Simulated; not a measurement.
The molecule Cu2, closed-shell singlet (the spin of the measured ground state). No spin–orbit coupling. Cu is treated without relativity.

Constants: fifth-degree fit in 1/R to seven points, most abundant isotopes. In def2 and cc sets the state is the lowest found near the PBE0 minimum, followed along R. The singlet is held restricted. HF and MP2 rows in def2 and cc sets belong to the determinant that coupled cluster picked by its CCSD energy.

Correlated levels freeze the inner cores; with def2 sets outer-core shells near the valence are correlated too. CBS(a, b) extrapolates the correlation energy as X⁻³ and adds the Hartree–Fock energy of set b.

The values were computed with an electronic-structure code (Gaussian orbitals). Values without a source in brackets are computed.

D_e counts from each atom's lowest state at the same level, without counterpoise or zero-point energy.

| level | r_e (Å) | ω_e (cm⁻¹) | ω_e x_e (cm⁻¹) | D_e (eV) |
|---|---|---|---|---|
| SVWN5/def2-TZVPP | 2.192 | ? | 1.1 | 2.59 |
| B3LYP/def2-TZVPP | 2.289 | 243 | 0.96 | 1.81 |
| wB97M-V/def2-TZVPP | 2.282 | 252 | 0.82 | 1.94 |
| MP2/CBS(def2-TZVPP, def2-QZVPP) | 2.200 | 275 | 0.59 | - |
| SCS-MP2/def2-QZVPP | 2.247 | 259 | 0.73 | - |
| CCSD/def2-TZVPP | 2.296 | 240 | 0.91 | 1.61 |
| CCSD(T)/def2-TZVPP | 2.275 | 249 | 0.97 | 1.82 |
| CCSD(T)/CBS(def2-TZVPP, def2-QZVPP) | ? | ? | 0.67 | - |

Q: Complete the blanks.

A: 
- CCSD(T)/CBS(def2-TZVPP, def2-QZVPP), r_e (Å): 2.232
- CCSD(T)/CBS(def2-TZVPP, def2-QZVPP), ω_e (cm⁻¹): 254
- SVWN5/def2-TZVPP, ω_e (cm⁻¹): 283

Measured for the ground state: r_e 2.2197 Å, ω_e x_e 1.025 cm-1, B_e 0.10874 cm-1, α_e 0.000614 cm-1 [Huber and Herzberg (1979), NIST Chemistry WebBook]. ω_e 266.5 cm-1, D_0 2.029 ± 0.022 eV [compilation of Schultz, Zhao and Truhlar].

The program is an electronic-structure code.
